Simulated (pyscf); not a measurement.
`[CH3][B]([CH3])[CH3]` + `[ClH]` → `[CH4]` + `[CH3][B]([CH3])[Cl]` (four-centre exchange; singlet surface; B–C, Cl–H broken, C–H, B–Cl formed). Single points on ωB97X-D3(BJ)/def2-SVP structures (PySCF, gas phase). Rate constants from transition-state theory, ωB97M-D3(BJ)/def2-TZVP energies (ideal gas, 1 atm, RRHO with modes under 100 cm⁻¹ raised to 100, one conformer, R ln 2 for chiral ones without a mode under 150 cm⁻¹; no tunnelling), k in cm³ molecule⁻¹ s⁻¹.

```tsv
T (K)	1000/T	log10 k
298	3.354	-28.65
600	1.667	-21.40
900	1.111	?
1200	0.833	-17.49
```

**Question.** Fit an Arrhenius line to the three values, give the activation energy, and predict k at 900 K.

**Answer.** Least squares gives log10 k = -13.91 − 4.41 × 1000/T, so Ea = 4.41 × ln 10 × 1.987 = 20.2 kcal/mol, against an electronic barrier of 18.1. At 900 K the line gives -18.81; the computed value is -18.86 (ΔG‡ = 54.4 kcal/mol), close to the line. One saddle was located; it need not be the lowest between these sides.
